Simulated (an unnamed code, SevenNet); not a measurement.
For InSe (R3m, No. 160), the machine-learned potential SevenNet-0 (trained on PBE and PBE+U data) gives:

| Property | Value |
|---|---|
| lattice parameter a | 4.084 Å |
| c axis length | 29.395 Å |

Task: What does r²SCAN+rVV10 (PAW; the unnamed code) give for the same quantities?

Result: 
- lattice constant a: 4.019 Å (decreases by 1.6 %)
- lattice parameter c: 25.260 Å (falls by 14 %)

Changes are worked out from the printed values.

Unless a cell is named, each level is at its own relaxed cell (SevenNet-0 35.38, r²SCAN+rVV10 29.44 Å³/atom).

The unnamed code's density-functional and Hartree–Fock values are scalar-relativistic unless marked +SOC, with PAW data made under PBE.
